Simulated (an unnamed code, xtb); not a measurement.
System: cyclopropene, C$_{3}$H$_{4}$ (charge 0, singlet). SMILES: C1=CC1

Atoms: C1, C2, C3, H4, H5, H6, H7. Bonds: C1-C2, C1-C3, C1-H4, C1-H5, C2-C3, C2-H6, C3-H7.

Optimised bond lengths (Å) and angles (degrees) at several levels: GFN-FF with xtb; GFN1-xTB with xtb; HF/def2-TZVP with the unnamed code; SVWN5/def2-TZVP with the unnamed code; wB97X-V/def2-TZVP with the unnamed code.

| coordinate | GFN-FF | GFN1-xTB | HF/def2-TZVP | SVWN5/def2-TZVP | wB97X-V/def2-TZVP |
|---|---|---|---|---|---|
| C1-C2 | 1.492 | 1.498 | 1.494 | 1.496 | 1.502 |
| C1-H4 | 1.094 | 1.089 | 1.081 | 1.100 | 1.091 |
| C2-C3 | 1.301 | 1.299 | 1.271 | 1.290 | 1.288 |
| C2-H6 | 1.083 | 1.068 | 1.066 | 1.087 | 1.077 |
| C2-C1-C3 | 51.7 | 51.4 | 50.4 | 51.1 | 50.8 |
| C2-C1-H4 | 118.8 | 119.5 | 119.8 | 119.6 | 119.6 |
